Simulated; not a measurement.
Isolated molecules relaxed with PBE0-D4/def2-TZVP; ΔE leaves out vibrations. CCSD(T)/CBS adds triple-zeta CCSD(T) − MP2 to the extrapolated MP2 energy (def2 sets, frozen cores). DFT in def2-TZVPP. B3LYP here is the variant with VWN-RPA as its local correlation; programs differ in this. One conformer a species, not always the lowest.

Consider the isomerisation: `C=C/C=C\C` → `C=CCC=C`.

```json
{"level": "revPBE-D4", "ΔE (kcal/mol)": "7.5", "difference from CCSD(T)/CBS": "2.3"}
{"level": "PBE", "ΔE (kcal/mol)": "7.6", "difference from CCSD(T)/CBS": "2.4"}
{"level": "BLYP", "ΔE (kcal/mol)": "7.3", "difference from CCSD(T)/CBS": "2.1"}
{"level": "B3LYP", "ΔE (kcal/mol)": "6.8", "difference from CCSD(T)/CBS": "1.6"}
{"level": "r2SCAN0", "ΔE (kcal/mol)": "6.9", "difference from CCSD(T)/CBS": "1.7"}
{"level": "BHLYP", "ΔE (kcal/mol)": "5.9", "difference from CCSD(T)/CBS": "0.7"}
{"level": "MP2/def2-SVP", "ΔE (kcal/mol)": "5.7", "difference from CCSD(T)/CBS": "0.5"}
{"level": "HF/def2-TZVPP", "ΔE (kcal/mol)": "4.2", "difference from CCSD(T)/CBS": "-1.0"}
{"level": "MP2/def2-QZVPP", "ΔE (kcal/mol)": "5.7", "difference from CCSD(T)/CBS": "0.5"}
{"level": "MP2/CBS(def2)", "ΔE (kcal/mol)": "5.8", "difference from CCSD(T)/CBS": "0.6"}
{"level": "CCSD(T)/CBS", "ΔE (kcal/mol)": "5.2", "difference from CCSD(T)/CBS": "0"}
```

Largest T1 diagnostic among the species: 0.011.

From PBE to PBE0 (25 % exact exchange), in def2-TZVPP and without D4, ΔE moves by −0.7 kcal/mol. In def2-TZVPP, CCSD(T) changes the Hartree–Fock value by +0.9 kcal/mol (the triples alone add +0.5 kcal/mol) and MP2 changes it by +1.5 kcal/mol.

CCSD(T)/CBS has its own doubt, a few kJ/mol and more with outer-core shells, so smaller differences from it don't rank the levels.

Wall times of runs on species here (13 atoms): revPBE-D4/def2-TZVPP single point (2 runs), 1.7 to 1.9 s each; PBE-D4/def2-TZVPP single point (2 runs), 2.2 to 2.3 s each; CCSD(T)/def2-SVP single point (2 runs), 4.9 to 5.5 s each; PBE0-D4/def2-TZVP relaxation (2 runs), 17 to 19 s each; CCSD(T)/def2-TZVPP single point (2 runs), 2.2 to 2.5 min each; PBE0-D4/def2-TZVP vibrational analysis (2 runs), 2.2 to 2.6 min each. They ran on 4 threads of AMD EPYC 7R43 or Arm Neoverse V2. The hosts were shared with other jobs. The program was a development build.
